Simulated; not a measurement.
Input file:

```yaml
crystal:
  periodic: [false, false, false]
  atoms:
    - {symbol: Si, position_ang: [0.000000, -0.071354, 1.278662]}
    - {symbol: Al, position_ang: [0.000000, 0.009012, -1.366639]}
    - {symbol: H, position_ang: [0.000000, 1.746987, 0.954557]}
basis:
  gaussian: {orbitals: "6-31G*"}
magnetization: {spin_polarized: true, initial_magnetization: 0}
correlation: {method: ccsdt, electrons: outside_noble_gas}
output: {forces: true}
```

```sh
$ dft run in.yaml --threads 1 --pin off --events-out ev --progress --plain --max-ram 2393MiB
```

Log:

```
667 factors; integrals over basis functions are off by at most 1.5e-7 eV
mean field evaluation 1: about -14454.5888 eV, gradient 7.2e0 eV
mean field evaluation 2: about -14454.6042 eV, gradient 7.2e0 eV
mean field evaluation 4: about -14455.5056 eV, gradient 7.8e-1 eV
mean field evaluation 8: about -14455.5214 eV, gradient 2.9e-3 eV
mean field evaluation 16: about -14455.6507 eV, gradient 8.6e-1 eV
mean field evaluation 32: about -14456.0948 eV, gradient 1.3e0 eV
mean field evaluation 64: about -14456.1318 eV, gradient 3.0e-1 eV
mean field evaluation 96: about -14455.5213 eV, gradient 1.8e-2 eV
mean field evaluation 128: about -14457.2624 eV, gradient 5.8e-6 eV
mean field evaluation 160: about -14457.2623 eV, gradient 3.4e-2 eV
...
mean field -14457.32126291 eV, -531.2967568875 hartree, gradient 2.5e-6 eV, S^2 1.101409; 30 other end points of the search recorded, 0 dependent functions left out
determinant -14457.32126291 eV, -531.2967568875 hartree, with singles and doubles -14460.93592057 eV, -531.4295931064 hartree
determinant -14457.26237871 eV, -531.2945929332 hartree, with singles and doubles -14460.92401977 eV, -531.4291557602 hartree
determinant -14456.14713256 eV, -531.2536083931 hartree, with singles and doubles -14459.94799086 eV, -531.3932873592 hartree
determinant -14455.99844838 eV, -531.2481443502 hartree, with singles and doubles -14460.15137008 eV, -531.4007614077 hartree
determinant -14455.69815850 eV, -531.2371089007 hartree, with singles and doubles -14459.09714564 eV, -531.3620193742 hartree
determinant -14455.38453192 eV, -531.2255833364 hartree, with singles and doubles -14459.01819244 eV, -531.3591178977 hartree
determinant -14455.36156749 eV, -531.2247394091 hartree, with singles and doubles -14459.06744685 eV, -531.3609279637 hartree
determinant -14454.93151496 eV, -531.2089352704 hartree, with singles and doubles -14458.34570949 eV, -531.3344046052 hartree
determinant -14454.59186970 eV, -531.1964535370 hartree, with singles and doubles -14458.61005815 eV, -531.3441192393 hartree
determinant -14454.46142239 eV, -531.1916596871 hartree, with singles and doubles -14458.17522938 eV, -531.3281395765 hartree
determinant -14454.41474594 eV, -531.1899443590 hartree, with singles and doubles -14458.14377699 eV, -531.3269837226 hartree
determinant -14453.95255374 eV, -531.1729591090 hartree, with singles and doubles -14457.03992681 eV, -531.2864179768 hartree
determinant -14457.32126291 eV, -531.2967568875 hartree, with singles and doubles -14460.93994611 eV, -531.4297410425 hartree
determinant -14457.26237871 eV, -531.2945929332 hartree, with singles and doubles -14460.92953372 eV, -531.4293583939 hartree
10 core orbitals not correlated: weight in the atoms' cores, before any rotation towards them, 1.000 or more for the frozen orbitals, at most 0.000 for the correlated occupied ones
reference -14457.26237871 eV, -531.2945929332 hartree; 4, 4 occupied and 26, 26 virtual orbitals, 667 factors
second order -2.64549109 eV of doubles, -0.00000000 eV of singles
...
cycle  21  -4.03033552 eV  change   -3.6e-5 eV  update   3.4e-5
cycle  22  -4.03036119 eV  change   -2.6e-5 eV  update   2.0e-5
cycle  23  -4.03037809 eV  change   -1.7e-5 eV  update   1.3e-5
cycle  24  -4.03039255 eV  change   -1.4e-5 eV  update   8.9e-6
cycle  25  -4.03039048 eV  change    2.1e-6 eV  update   5.5e-6
cycle  26  -4.03038441 eV  change    6.1e-6 eV  update   3.2e-6
cycle  27  -4.03038297 eV  change    1.4e-6 eV  update   1.7e-6
cycle  28  -4.03038231 eV  change    6.6e-7 eV  update   1.1e-6
cycle  29  -4.03038303 eV  change   -7.2e-7 eV  update   7.7e-7
cycle  30  -4.03038349 eV  change   -4.6e-7 eV  update   5.3e-7
WARN: the results are in doubt because among natural orbitals full CI differs from the method by +0.642 eV
the calculation of the forces begins
Total energy: -14461.29276220 eV, -531.4427067945 hartree
Atom 0 at     0.000000    -0.071354     1.278662 Å, force    -0.000000     1.852348    -1.326103 eV/Å
Atom 1 at     0.000000     0.009012    -1.366639 Å, force    -0.000000     0.063450     1.126731 eV/Å
Atom 2 at     0.000000     1.746987     0.954557 Å, force    -0.000000    -1.915798     0.199371 eV/Å
Dipole moment:     0.000000    -0.123443    -0.465085 e Å
In doubt: among natural orbitals full CI differs from the method by +0.642 eV
```

Forces (eV/Å):
```
Si   0.000  1.852 -1.326
Al   0.000  0.063  1.127
H    0.000 -1.916  0.199
```

The T1 diagnostic is 0.041.

Ran on 1 thread of Arm Neoverse V1, shared host: 50 s wall, 0.35 GiB peak host memory.
